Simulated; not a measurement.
Input (CCSD(T)/cc-pwCVTZ):
A basis named .json is the Basis Set Exchange file of that set.

Input:
```yaml
crystal:
  periodic: [false, false, false]
  atoms:
    - {symbol: O, position_ang: [0.82448034, -0.71617835, -0.05253853]}
    - {symbol: C, position_ang: [-0.34237428, -0.21782999, 0.00514315]}
    - {symbol: O, position_ang: [-0.61283652, 1.00175597, 0.05424341]}
    - {symbol: H, position_ang: [1.56965726, -0.07432635, -0.05830396]}
    - {symbol: H, position_ang: [-1.20856211, -0.90331471, 0.01380597]}
basis:
  gaussian:
    orbitals: cc-pwCVTZ.json
total_charge: 1
magnetization: {spin_polarized: true, initial_magnetization: 1}
correlation: {method: ccsd_t, electrons: outside_noble_gas}
```

Output:

```
Functional definition: HF
integrals: 0.66 GiB planned
941 factors; integrals over basis functions are off by at most 1.2e-3 eV
mean field: 0.41 GiB planned
mean field evaluation 1: about -5123.2210 eV, gradient 3.6e1 eV
mean field evaluation 2: about -5123.2267 eV, gradient 3.6e1 eV
mean field evaluation 4: about -5128.6542 eV, gradient 4.6e0 eV
mean field evaluation 8: about -5129.0884 eV, gradient 4.2e-1 eV
mean field evaluation 16: about -5123.2117 eV, gradient 3.6e1 eV
mean field evaluation 32: about -5127.8618 eV, gradient 1.0e-6 eV
mean field evaluation 64: about -5127.8602 eV, gradient 1.4e-1 eV
mean field evaluation 96: about -5122.5071 eV, gradient 1.7e1 eV
mean field -5129.09495416 eV, -188.4907629399 hartree, gradient 3.4e-6 eV, S^2 0.763024; 6 other end points of the search recorded, 0 dependent functions left out
determinant -5129.09495416 eV, -188.4907629399 hartree, with singles and doubles -5145.26507429 eV, -189.0850038942 hartree
determinant -5127.86181551 eV, -188.4454459304 hartree, with singles and doubles -5144.03596522 eV, -189.0398349691 hartree
3 core orbitals not correlated
reference -5129.09495416 eV, -188.4907629399 hartree; 9, 8 occupied and 145, 146 virtual orbitals, 941 factors
second order -15.54725283 eV of doubles, -0.00000000 eV of singles
coupled cluster: 1.83 GiB planned
cycle   1  -16.00433966 eV  change    -1.7e0 eV  update   2.1e-2
cycle   2  -16.05763631 eV  change   -5.3e-2 eV  update   5.1e-3
cycle   3  -16.05517275 eV  change    2.5e-3 eV  update   2.6e-3
cycle   4  -16.05846696 eV  change   -3.3e-3 eV  update   1.3e-3
cycle   5  -16.05988247 eV  change   -1.4e-3 eV  update   7.1e-4
cycle   6  -16.06056098 eV  change   -6.8e-4 eV  update   2.9e-4
cycle   7  -16.06072408 eV  change   -1.6e-4 eV  update   1.1e-4
cycle   8  -16.06075173 eV  change   -2.8e-5 eV  update   6.0e-5
cycle   9  -16.06072955 eV  change    2.2e-5 eV  update   3.5e-5
cycle  10  -16.06070445 eV  change    2.5e-5 eV  update   2.4e-5
cycle  11  -16.06072514 eV  change   -2.1e-5 eV  update   1.3e-5
perturbative correction -0.64730970 eV, -0.0237881925 hartree
Total energy: -5145.80298900 eV, -189.1047718951 hartree
```
